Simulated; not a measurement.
## Molecular dynamics of C2H3N

Input:

```yaml
crystal:
  periodic: [false, false, false]
  atoms:
    - { symbol: C, position_ang: [-0.694802, -0.207559, -0.197224] }
    - { symbol: C, position_ang: [0.54979, -0.213373, -0.488492] }
    - { symbol: "N", position_ang: [0.13688, 0.840969, 0.528743] }
    - { symbol: H, position_ang: [-1.738543, -0.45771, -0.303714] }
    - { symbol: H, position_ang: [1.435623, -0.473651, -1.046144] }
    - { symbol: H, position_ang: [0.353052, 0.447324, 1.460532] }
basis:
  gaussian: { orbitals: "6-31G*" }
hamiltonian:
  xc: r2scan
md:
  timestep: 2.0
  n_steps: 120
  ensemble: nvt_langevin
  temperature: 1000.0
  initial_velocities: maxwell_boltzmann
  seed: 251167
  friction: 0.005
```

Command:

```bash
$ dft run input.yaml --threads 1 --pin off --max-ram 2048MiB --backend cpu --events-out ev --progress --plain --runs-dir out
```

It starts from a relaxed structure.

Output, in part (one step line in 3, the closing report, with atoms numbered from 0):

```
md step     0: t =     0.00 fs  T =   833.3 K  F+E_penalty+E_count = -3606.45374566 eV  E_kin = 0.646300 eV  (26 SCF iters)
md step     3: t =     6.00 fs  T =   555.2 K  F+E_penalty+E_count = -3606.14725433 eV  E_kin = 0.430583 eV  (30 SCF iters)
md step     6: t =    12.00 fs  T =   599.2 K  F+E_penalty+E_count = -3606.12705938 eV  E_kin = 0.464712 eV  (30 SCF iters)
md step     9: t =    18.00 fs  T =   682.7 K  F+E_penalty+E_count = -3606.18515563 eV  E_kin = 0.529508 eV  (30 SCF iters)
md step    12: t =    24.00 fs  T =   827.4 K  F+E_penalty+E_count = -3606.40350307 eV  E_kin = 0.641669 eV  (29 SCF iters)
md step    15: t =    30.00 fs  T =   519.2 K  F+E_penalty+E_count = -3606.16213017 eV  E_kin = 0.402707 eV  (30 SCF iters)
md step    18: t =    36.00 fs  T =   665.2 K  F+E_penalty+E_count = -3606.25822285 eV  E_kin = 0.515870 eV  (30 SCF iters)
md step    21: t =    42.00 fs  T =   879.1 K  F+E_penalty+E_count = -3606.32374081 eV  E_kin = 0.681826 eV  (30 SCF iters)
md step    24: t =    48.00 fs  T =   681.3 K  F+E_penalty+E_count = -3606.14627099 eV  E_kin = 0.528392 eV  (30 SCF iters)
md step    27: t =    54.00 fs  T =   753.6 K  F+E_penalty+E_count = -3606.19129796 eV  E_kin = 0.584456 eV  (30 SCF iters)
md step    30: t =    60.00 fs  T =   477.7 K  F+E_penalty+E_count = -3606.08515371 eV  E_kin = 0.370474 eV  (30 SCF iters)
md step    33: t =    66.00 fs  T =   666.4 K  F+E_penalty+E_count = -3606.28293377 eV  E_kin = 0.516801 eV  (31 SCF iters)
md step    36: t =    72.00 fs  T =   724.7 K  F+E_penalty+E_count = -3606.25565318 eV  E_kin = 0.562055 eV  (30 SCF iters)
md step    39: t =    78.00 fs  T =   704.6 K  F+E_penalty+E_count = -3605.98721722 eV  E_kin = 0.546490 eV  (29 SCF iters)
md step    42: t =    84.00 fs  T =   783.6 K  F+E_penalty+E_count = -3606.02266344 eV  E_kin = 0.607743 eV  (30 SCF iters)
md step    45: t =    90.00 fs  T =   999.3 K  F+E_penalty+E_count = -3606.23649949 eV  E_kin = 0.775005 eV  (30 SCF iters)
md step    48: t =    96.00 fs  T =   697.5 K  F+E_penalty+E_count = -3605.98345864 eV  E_kin = 0.540918 eV  (45 SCF iters)
md step    51: t =   102.00 fs  T =   730.5 K  F+E_penalty+E_count = -3605.91864068 eV  E_kin = 0.566538 eV  (31 SCF iters)
md step    54: t =   108.00 fs  T =   574.6 K  F+E_penalty+E_count = -3605.93699197 eV  E_kin = 0.445671 eV  (31 SCF iters)
md step    57: t =   114.00 fs  T =   458.0 K  F+E_penalty+E_count = -3605.86293295 eV  E_kin = 0.355222 eV  (31 SCF iters)
md step    60: t =   120.00 fs  T =   842.7 K  F+E_penalty+E_count = -3606.11533831 eV  E_kin = 0.653603 eV  (31 SCF iters)
md step    63: t =   126.00 fs  T =   824.8 K  F+E_penalty+E_count = -3606.13535852 eV  E_kin = 0.639691 eV  (30 SCF iters)
md step    66: t =   132.00 fs  T =   500.2 K  F+E_penalty+E_count = -3605.87776020 eV  E_kin = 0.387960 eV  (29 SCF iters)
md step    69: t =   138.00 fs  T =   743.3 K  F+E_penalty+E_count = -3606.10559849 eV  E_kin = 0.576456 eV  (31 SCF iters)
md step    72: t =   144.00 fs  T =   604.4 K  F+E_penalty+E_count = -3606.03715079 eV  E_kin = 0.468730 eV  (32 SCF iters)
md step    75: t =   150.00 fs  T =   437.1 K  F+E_penalty+E_count = -3605.90647507 eV  E_kin = 0.338964 eV  (30 SCF iters)
md step    78: t =   156.00 fs  T =   484.8 K  F+E_penalty+E_count = -3605.96495552 eV  E_kin = 0.375979 eV  (46 SCF iters)
md step    81: t =   162.00 fs  T =   618.5 K  F+E_penalty+E_count = -3606.05061772 eV  E_kin = 0.479658 eV  (31 SCF iters)
md step    84: t =   168.00 fs  T =   775.3 K  F+E_penalty+E_count = -3606.16921501 eV  E_kin = 0.601273 eV  (30 SCF iters)
md step    87: t =   174.00 fs  T =   832.0 K  F+E_penalty+E_count = -3606.10774157 eV  E_kin = 0.645247 eV  (30 SCF iters)
md step    90: t =   180.00 fs  T =   444.0 K  F+E_penalty+E_count = -3605.75338437 eV  E_kin = 0.344352 eV  (31 SCF iters)
md step    93: t =   186.00 fs  T =   740.4 K  F+E_penalty+E_count = -3606.00857662 eV  E_kin = 0.574211 eV  (30 SCF iters)
md step    96: t =   192.00 fs  T =   806.5 K  F+E_penalty+E_count = -3606.16735703 eV  E_kin = 0.625497 eV  (30 SCF iters)
md step    99: t =   198.00 fs  T =   566.9 K  F+E_penalty+E_count = -3605.82009395 eV  E_kin = 0.439632 eV  (31 SCF iters)
md step   102: t =   204.00 fs  T =   603.2 K  F+E_penalty+E_count = -3605.99317626 eV  E_kin = 0.467786 eV  (29 SCF iters)
md step   105: t =   210.00 fs  T =  1061.4 K  F+E_penalty+E_count = -3606.27699352 eV  E_kin = 0.823155 eV  (29 SCF iters)
md step   108: t =   216.00 fs  T =   833.8 K  F+E_penalty+E_count = -3606.06901447 eV  E_kin = 0.646684 eV  (31 SCF iters)
md step   111: t =   222.00 fs  T =   602.2 K  F+E_penalty+E_count = -3605.88136818 eV  E_kin = 0.467009 eV  (30 SCF iters)
md step   114: t =   228.00 fs  T =   676.5 K  F+E_penalty+E_count = -3605.93929441 eV  E_kin = 0.524682 eV  (30 SCF iters)
md step   117: t =   234.00 fs  T =   722.9 K  F+E_penalty+E_count = -3605.98271167 eV  E_kin = 0.560686 eV  (30 SCF iters)
md step   120: t =   240.00 fs  T =  1040.6 K  F+E_penalty+E_count = -3606.33161380 eV  E_kin = 0.807025 eV  (46 SCF iters)
Total energy: -3606.33161864 eV, -132.5302425255 hartree
Atom 0 at     0.070966    -0.116116    -1.253898 Å, force     0.621128     1.198876    -2.807492 eV/Å
Atom 1 at    -0.468400    -0.772097    -0.311462 Å, force     0.288160     0.346672    -0.256754 eV/Å
Atom 2 at     0.958182    -0.301168    -0.075435 Å, force     0.391611     0.255841     0.563296 eV/Å
Atom 3 at     0.228433     0.271301    -2.317970 Å, force    -0.431591    -0.683528     1.802375 eV/Å
Atom 4 at    -1.133008    -1.479730     0.070424 Å, force    -0.922993    -0.914704     0.707410 eV/Å
Atom 5 at     0.891746     0.573040     0.480917 Å, force     0.053686    -0.203157    -0.008835 eV/Å
Dipole moment:    -0.358833     0.165924    -0.113761 e Å
```

All steps were run. The mean temperature of the second half is 30 % below the set value. A step of 2 fs is long for free X–H stretches (periods near 10 fs) and can bias their spread and the temperature. A run of 0.24 ps of so small a system gives no equilibrium averages.

The same pairs are bonded in the first frame and the last. Pairs count as bonded within 1.25 times the sum of covalent radii (0.12 Å more for H–H).

Last frame:

```xyz
6
Properties=species:S:1:pos:R:3
C 0.071 -0.116 -1.254
C -0.468 -0.772 -0.311
N 0.958 -0.301 -0.075
H 0.228 0.271 -2.318
H -1.133 -1.480 0.070
H 0.892 0.573 0.481
```

The run took 3.4 min on 1 CPU thread of a shared host.
